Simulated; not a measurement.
Molecular dynamics of H₄N, charge +1

The input (input.yaml):

```yaml
crystal:
  periodic: [false, false, false]
  atoms:
    - { symbol: "N", position_ang: [0.053427, 0.210234, 0.121092] }
    - { symbol: H, position_ang: [-0.548528, 0.29176, 0.88979] }
    - { symbol: H, position_ang: [0.324078, -0.819713, -0.053532] }
    - { symbol: H, position_ang: [0.916604, 0.715384, 0.406744] }
    - { symbol: H, position_ang: [-0.366728, 0.703392, -0.68221] }
total_charge: 1
basis:
  gaussian: { orbitals: "6-31G" }
hamiltonian:
  xc: b3lyp
  dispersion: d4
md:
  timestep: 1.0
  n_steps: 266
  ensemble: nvt_langevin
  temperature: 1000.0
  initial_velocities: maxwell_boltzmann
  seed: 303812
  friction: 0.02
```

Run as:

```bash
$ dft run input.yaml --threads 1 --pin off --max-ram 2048MiB --backend cpu --events-out ev --progress --plain --runs-dir out
```

It goes on from the last frame of an earlier run, with new velocities.

Output, in part (step lines, the closing report, with atoms numbered from 0; the dipole of an ion depends on the origin):

```
md step     0: t =     0.00 fs  T =   800.0 K  F+E_penalty+E_count = -1547.80928679 eV  E_kin = 0.517040 eV  (18 SCF iters)
[... lines left out ...]
Total energy: -1547.63989835 eV, -56.8747172365 hartree
Atom 0 at     0.791208    -0.803518     0.522439 Å, force    -2.552526     1.199029    -0.763155 eV/Å
Atom 1 at     1.295130    -1.160586     1.315149 Å, force     1.349040    -0.163592     0.466141 eV/Å
Atom 2 at    -0.244303    -0.812891     0.936326 Å, force     2.073966    -0.049784    -1.847107 eV/Å
Atom 3 at     0.953580    -1.400927    -0.351646 Å, force    -0.653794     0.663578     1.449116 eV/Å
Atom 4 at     1.038427     0.213178     0.266517 Å, force    -0.216686    -1.649230     0.695005 eV/Å
Dipole moment:    -0.030541     0.013808     0.017817 e Å
```

The steps, from the saved trajectory:

| time (fs) | T (K) | potential energy less start (eV) |
| --- | --- | --- |
| 0 | 800 | 0.000 |
| 8 | 518 | 0.311 |
| 16 | 666 | 0.348 |
| 24 | 1076 | 0.132 |
| 32 | 852 | 0.133 |
| 40 | 993 | 0.084 |
| 48 | 436 | 0.386 |
| 56 | 648 | 0.261 |
| 64 | 973 | -0.005 |
| 72 | 857 | 0.151 |
| 80 | 1344 | 0.292 |
| 88 | 695 | 0.518 |
| 96 | 1049 | 0.232 |
| 104 | 672 | 0.080 |
| 112 | 486 | 0.078 |
| 120 | 859 | 0.044 |
| 128 | 832 | 0.118 |
| 136 | 1141 | -0.031 |
| 144 | 1054 | 0.135 |
| 152 | 1149 | 0.141 |
| 160 | 1039 | 0.053 |
| 168 | 667 | 0.164 |
| 176 | 637 | 0.176 |
| 184 | 803 | 0.087 |
| 192 | 768 | 0.118 |
| 200 | 696 | 0.048 |
| 208 | 834 | 0.122 |
| 216 | 567 | 0.251 |
| 224 | 625 | 0.094 |
| 232 | 824 | 0.095 |
| 240 | 420 | 0.264 |
| 248 | 846 | 0.059 |
| 256 | 906 | 0.292 |
| 264 | 783 | 0.154 |

The run went to its last step. The mean temperature of the second half is 19 % below the set value. A run of 0.27 ps of so small a system gives no equilibrium averages. Limits of this set-up: no polarisation functions.

The same pairs are bonded in the first frame and the last. Pairs count as bonded within 1.25 times the sum of covalent radii (0.12 Å more for H–H).

Last frame:

```xyz
5
Properties=species:S:1:pos:R:3
N 0.791 -0.803 0.522
H 1.295 -1.161 1.315
H -0.244 -0.813 0.936
H 0.954 -1.401 -0.352
H 1.038 0.213 0.267
```

Run time: 62 s on 1 thread of Arm Neoverse V2, on a shared host, peak memory 0.07 GiB.
